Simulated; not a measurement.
# hcp Ru

All values below come from HSE06 (plane waves, PAW).

Settings: plane-wave cutoff 500 eV, 2×2×3 k mesh (along the axes of the cell as run), Fermi–Dirac smearing 0.1 eV, cell of 64 sites, scalar-relativistic PAW data made under PBE.

Cell: relaxed at this level.

```
Quantity                                      Value
------------------------------------------  -------
vacancy formation energy                    3.27 eV
vacancy formation energy before relaxation  3.33 eV
```

Note: the k mesh is coarse; hybrids on metals are sensitive to the k mesh and can open a false gap; energies are extrapolated to zero smearing, and mesh and cell size move such values by some hundredths of an eV or more.

Computed values are for the static lattice.
